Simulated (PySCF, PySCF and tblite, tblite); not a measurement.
**C₆H₇−: a path driven as pyramidal inversion, and NMR exchange**

How fast is pyramidal inversion in C₆H₇− (`C#CC(=C)C[CH2-]`), and when do the exchanging lines merge?

Programs: PySCF 2.14.0 with density-fitted response routines of our own, and tblite 0.8.0. All values are computed, except where a source is named. Atoms count from 0 throughout.

## 1. The molecule as given

13 atoms, charge -1, multiplicity 1; geometry from: force field or distance geometry start.

Bonds of the start (Å): C0–C1 1.20, C0–H6 1.06, C1–C2 1.43, C2–C3 1.33, C2–C4 1.52, C3–H7 1.08, C3–H8 1.10, C4–C5 1.49, C4–H10 1.10, C4–H9 1.10, C5–H11 1.08, C5–H12 1.09.

## 2. GFN2-xTB relaxation, start minimum

The job: settings as JSON, then the geometry in Å.

```
{"job": {"xc": "GFN2-xTB", "basis": "xTB", "kind": "relax"}, "charge": -1, "multiplicity": 1}
C      2.195400     1.540700    -0.217500
C      1.373900     0.661400    -0.178700
C      0.423900    -0.400100    -0.110700
C      0.738100    -1.526100     0.514400
C     -0.917700    -0.221500    -0.798100
C     -1.872500     0.613900    -0.015000
H      2.904700     2.332800    -0.261500
H      0.050300    -2.360300     0.587600
H      1.707900    -1.663200     1.008100
H     -1.386600    -1.196900    -0.985000
H     -0.769500     0.238100    -1.791300
H     -2.936200     0.524700    -0.191100
H     -1.516000     1.456900     0.582100
```

The run is started by

```bash
> OMP_NUM_THREADS=1 python ens_run.py task.json out
```

One launch serves the whole session.

The program printed:

```text
step      E/eV     max force
  0    -445.80635    2.305
  1    -445.81235    3.513
  2    -445.88994    1.131
  3    -445.91679    0.817
  4    -445.94203    0.772
  5    -446.01731    0.920
  6    -446.03608    0.531
  7    -446.06837    0.478
  8    -446.09031    0.662
  9    -446.11748    0.599
 10    -446.13694    0.388
 11    -446.15398    0.364
 12    -446.16506    0.387
 13    -446.17518    0.310
 14    -446.18206    0.261
 15    -446.18748    0.250
 16    -446.19292    0.266
 17    -446.19924    0.257
 18    -446.20499    0.209
 19    -446.21068    0.207
 20    -446.21663    0.246
 21    -446.22346    0.206
 22    -446.23064    0.205
 23    -446.23617    0.169
 24    -446.23965    0.162
 25    -446.24198    0.159
 26    -446.24370    0.133
 27    -446.24560    0.141
 28    -446.24788    0.171
 29    -446.25005    0.136
 30    -446.25171    0.092
 31    -446.25303    0.101
 32    -446.25460    0.134
 33    -446.25669    0.188
 34    -446.25922    0.203
 35    -446.26156    0.136
 36    -446.26336    0.107
 37    -446.26491    0.128
 38    -446.26773    0.162
 39    -446.27142    0.196
 40    -446.27675    0.203
 41    -446.28067    0.236
 42    -446.28512    0.275
 43    -446.28862    0.261
 44    -446.29424    0.217
 45    -446.30560    0.476
 46    -446.31740    0.367
 47    -446.33264    0.477
 48    -446.34017    0.930
 49    -446.36509    0.440
 50    -446.38671    0.375
 51    -446.42828    0.679
 52    -446.46594    1.044
 53    -446.50063    0.937
 54    -446.53375    0.842
 55    -446.55300    0.434
 56    -446.56241    0.333
 57    -446.56945    0.235
 58    -446.57636    0.219
 59    -446.58522    0.218
 60    -446.58920    0.333
 61    -446.59553    0.142
 62    -446.59837    0.133
 63    -446.60300    0.217
 64    -446.60541    0.296
 65    -446.60832    0.200
 66    -446.61157    0.174
 67    -446.61670    0.132
 68    -446.62057    0.170
 69    -446.62389    0.115
 70    -446.62517    0.086
 71    -446.62597    0.086
 72    -446.62684    0.100
 73    -446.62871    0.106
 74    -446.63003    0.098
 75    -446.63110    0.071
 76    -446.63189    0.069
 77    -446.63266    0.074
 78    -446.63348    0.080
 79    -446.63443    0.076
 80    -446.63557    0.091
 81    -446.63696    0.091
 82    -446.63851    0.084
 83    -446.63991    0.090
 84    -446.64089    0.132
 85    -446.64168    0.093
 86    -446.64240    0.082
 87    -446.64333    0.067
 88    -446.64400    0.070
 89    -446.64484    0.077
 90    -446.64569    0.085
 91    -446.64673    0.101
 92    -446.64778    0.103
 93    -446.64862    0.072
 94    -446.64914    0.051
 95    -446.64950    0.059
 96    -446.64987    0.059
 97    -446.65019    0.060
 98    -446.65039    0.037
 99    -446.65051    0.035
100    -446.65062    0.027
101    -446.65072    0.025
102    -446.65079    0.024
103    -446.65084    0.020
104    -446.65089    0.024
105    -446.65096    0.023
106    -446.65102    0.018
107    -446.65107    0.016
108    -446.65111    0.020
109    -446.65114    0.018
110    -446.65117    0.013
111    -446.65119    0.009
112    -446.65119    0.004
113    -446.65120    0.003
114    -446.65120    0.002
```

The energy fell by 0.845 eV, and the atoms moved 0.69 Å (root mean square).

## 3. Relaxed scan, inversion

The job: settings as JSON, then the geometry in Å.

```
{"job": {"xc": "GFN2-xTB", "basis": "xTB", "coordinate": [["t", [12, 4, 11, 5], 0.3333333333333333], ["t", [4, 11, 12, 5], 0.3333333333333333], ["t", [11, 12, 4, 5], 0.3333333333333333]], "kind": "drive"}, "charge": -1, "multiplicity": 1}
C      1.932897     1.623865    -0.453005
C      1.171763     0.700630    -0.289040
C      0.343411    -0.431210    -0.200303
C      0.694471    -1.465254     0.613616
C     -0.970212    -0.330657    -0.918407
C     -1.792989     0.597518    -0.062950
H      2.560428     2.461066    -0.551935
H      0.101138    -2.367394     0.652497
H      1.486014    -1.380319     1.347325
H     -1.434198    -1.322360    -0.997412
H     -0.848206     0.079495    -1.930347
H     -1.365016     1.610291    -0.035546
H     -1.883889     0.224814     0.968819
```

The program printed:

```text
point  coordinate     E/eV
  0    -26.000     -446.62169
  1    -17.800     -446.55896
  2     -9.200     -446.49634
  3     -0.300     -446.45653
  4      8.400     -446.44680
  5     16.900     -446.45475
  6     25.000     -446.45790
  7     32.500     -446.42711
```

The highest point is number 7, 4.5 kcal/mol above the first.

## 4. Nudged elastic band, leg 1

The job, as its differences from that of step 3:

```diff
@@ -1,2 +1,2 @@
-{"job": {"xc": "GFN2-xTB", "basis": "xTB", "coordinate": [["t", [12, 4, 11, 5], 0.3333333333333333], ["t", [4, 11, 12, 5], 0.3333333333333333], ["t", [11, 12, 4, 5], 0.3333333333333333]], "kind": "drive"}, "charge": -1, "multiplicity": 1}
+{"job": {"xc": "GFN2-xTB", "basis": "xTB", "kind": "neb"}, "charge": -1, "multiplicity": 1}
 C      1.932897     1.623865    -0.453005
```

The program printed:

```text
image   E - E0 / eV
  0       0.0000
  1       0.0418
  2       0.1471
  3       0.2042
  4       0.1961
  5       0.1923
  6       0.1910
```

The highest point is number 3, 4.7 kcal/mol above the first.

## 5. Saddle search, leg 1

The job: settings as JSON, then the geometry in Å.

```
{"job": {"xc": "GFN2-xTB", "basis": "xTB", "kind": "saddle"}, "charge": -1, "multiplicity": 1}
C      1.951997     1.607556    -0.336219
C      1.175497     0.698176    -0.163362
C      0.343938    -0.427926    -0.046904
C      0.738378    -1.495206     0.723982
C     -0.955305    -0.337868    -0.785667
C     -1.507476     0.594946     0.222166
H      2.564522     2.459655    -0.401816
H      0.118041    -2.379673     0.785770
H      1.457849    -1.373428     1.525842
H     -1.468067    -1.306147    -0.852851
H     -0.865312     0.091595    -1.792512
H     -1.526751     1.654154     0.038513
H     -2.027310     0.214165     1.083060
```

The program printed:

```text
step      E/eV     max force
  0    -446.44704   0.0527
  1    -446.44688   0.0095
  2    -446.44688   0.0014
lowest wavenumbers (cm-1): -462.7 136.2 158.8 205.1 256.9 301.3
```

Point group C1; 1 imaginary mode, 463i cm⁻¹, carried by H11, C5, H12. Steps downhill from it reached both ends.

## 6. DFT refinement, start: PBE0-D3(BJ)/def2-SVP

The job: settings as JSON, then the geometry in Å.

```
{"job": {"xc": "PBE0", "basis": "def2-SVP", "kind": "refine"}, "charge": -1, "multiplicity": 1}
C      1.932897     1.623865    -0.453005
C      1.171763     0.700630    -0.289040
C      0.343411    -0.431210    -0.200303
C      0.694471    -1.465254     0.613616
C     -0.970212    -0.330657    -0.918407
C     -1.792989     0.597518    -0.062950
H      2.560428     2.461066    -0.551935
H      0.101138    -2.367394     0.652497
H      1.486014    -1.380319     1.347325
H     -1.434198    -1.322360    -0.997412
H     -0.848206     0.079495    -1.930347
H     -1.365016     1.610291    -0.035546
H     -1.883889     0.224814     0.968819
```

The program printed:

```text
step      E/eV     max force
  0     -6319.44528   0.8948
  1     -6319.50446   0.4930
  2     -6319.53027   0.2614
  3     -6319.53527   0.1606
  4     -6319.53704   0.2530
  5     -6319.53815   0.0594
  6     -6319.53834   0.0721
  7     -6319.53901   0.0530
  8     -6319.53909   0.0279
  9     -6319.53918   0.0112
```

Run time: 62 s. Hardware: 1 thread of Arm Neoverse V2, shared host; peak memory 0.57 GiB.

The energy fell by 0.094 eV, and the atoms moved 0.12 Å (root mean square).

**DFT refinement, saddle of leg 1: PBE0-D3(BJ)/def2-SVP**

The job: settings as JSON, then the geometry in Å.

```
{"job": {"xc": "PBE0", "basis": "def2-SVP", "kind": "refine"}, "charge": -1, "multiplicity": 1}
C      1.953055     1.611401    -0.340290
C      1.176791     0.702627    -0.165903
C      0.343752    -0.422477    -0.041979
C      0.736574    -1.493693     0.725857
C     -0.952229    -0.336432    -0.787268
C     -1.494526     0.590370     0.233636
H      2.574214     2.456286    -0.418062
H      0.115525    -2.378943     0.777228
H      1.443489    -1.373663     1.539355
H     -1.460255    -1.306333    -0.857542
H     -0.864798     0.097298    -1.792410
H     -1.535289     1.649690     0.047903
H     -2.036302     0.203868     1.079476
```

The program printed:

```text
step      E/eV     max force
  0     -6319.18749   0.8654
  1     -6319.23702   0.6264
  2     -6319.22296   1.2175
  3     -6319.26184   0.6272
  4     -6319.26349   0.6910
  5     -6319.25643   0.5595
  6     -6319.24304   0.6476
  7     -6319.22540   0.5937
  8     -6319.19480   0.8726
  9     -6319.23609   0.6602
 10     -6319.24076   0.8194
 11     -6319.24350   0.9089
 12     -6319.26320   0.7621
 13     -6319.24339   0.8499
 14     -6319.22907   1.5653
 15     -6319.26809   0.7462
 16     -6319.30795   0.8448
 17     -6319.35376   0.8146
 18     -6319.41098   0.6186
 19     -6319.45989   0.4662
 20     -6319.42460   1.8480
 21     -6319.46439   0.6203
 22     -6319.48143   0.3015
 23     -6319.48514   0.6988
 24     -6319.48021   0.1889
```

It took 2.7 min on 1 thread of Arm Neoverse V2, shared host; peak memory 0.57 GiB.

Diagnosis: The run ended before it met its thresholds. Numbers from the part that failed are no properties of the molecule.

[end of part 1 of 2]
